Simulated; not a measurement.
Several starts with the same atoms were relaxed. AlH3. Multiplicity 1 throughout.

Level of theory: frozen-core CCSD(T)/def2-TZVP, restricted as run.

|  | start | first stationary point | final structure | point group | ΔE (kcal/mol) |
|---|---|---|---|---|---|
| A | T-shaped | minimum | same bonds, trigonal planar | D3h | 0.0 |
| B | pyramidal, angles summing to 284° | minimum | same bonds, trigonal planar | D3h | 0.0 |
| C | trigonal planar | minimum | same bonds, trigonal planar | D3h | 0.0 |

ΔE is the electronic energy of the final structure above the lowest one found. Bonds are judged by distance (1.2 times the sum of covalent radii, 1.32 for bridging hydrogen, 1.5 where pieces are held stiffly; atoms across a flat four-ring of two O, N, S or halogen bridges, and doubly bridged s-block atoms, are not joined). These are local relaxations, not a global search.
